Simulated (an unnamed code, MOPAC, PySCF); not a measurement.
Process, species as SMILES: C(=C=O)=C + 2 C (CH4) -> 2 C=C (C2H4) + C=O (CH2O)

Wanted: bond separation energy (enthalpy at 298 K), in kcal/mol. Conventions: LANL2DZ all-electron up to Ne; no dispersion term unless named; 6-311+G** with 5d; no spin-orbit coupling; 6-31G* and kin with 6d, 5d where marked; non-relativistic; valence correlation only. First-principles rows: single points at B3LYP-D3(BJ) geometries (unnamed code), with unscaled harmonic terms from B3LYP/6-31G* (unnamed code) at its own minima. Semi-empirical rows: MOPAC heats of formation at their own minima for 298 K. The Hartree-Fock reference of C=C=C=O is unstable towards a lower, spin-broken solution.

```
level                            program  bond separation energy (enthalpy at 298 K) (kcal/mol)
------------------------  --------------  -----------------------------------------------------
AM1                                MOPAC                                                  -10.1
HF/6-31G*                        unnamed                                                   -2.1
PBE/STO-3G                       unnamed                                                   23.9
PBE/LANL2DZ                      unnamed                                                   12.8
PBE/6-311+G**                    unnamed                                                   12.8
BP86/6-31G* (5d)                   PySCF                                                   15.7
B3LYP/STO-3G                     unnamed                                                   18.9
B3LYP/3-21G                      unnamed                                                   17.1
B3LYP/6-31G                      unnamed                                                    8.4
B3LYP/6-31+G*                    unnamed                                                    7.5
B3LYP/cc-pVDZ                    unnamed                                                    8.8
PBE0/6-31G*                      unnamed                                                   11.6
MP2/3-21G                        unnamed                                                   14.2
B2PLYP-D3(BJ)/def2-TZVPD  unnamed + dftd3                                                    7.0
```

No value to compare with is used here. The 13 habitual levels span -10.1 (AM1) to 23.9 kcal/mol (PBE/STO-3G); B2PLYP-D3(BJ)/def2-TZVPD gives 7.0.

The levels are drawn from those run, B3LYP/6-31G* more often than the rest, none by its result; left out are runs that failed, that the program found above a lower state of the same kind, or whose <S^2> lies over 0.5 above the pure value.
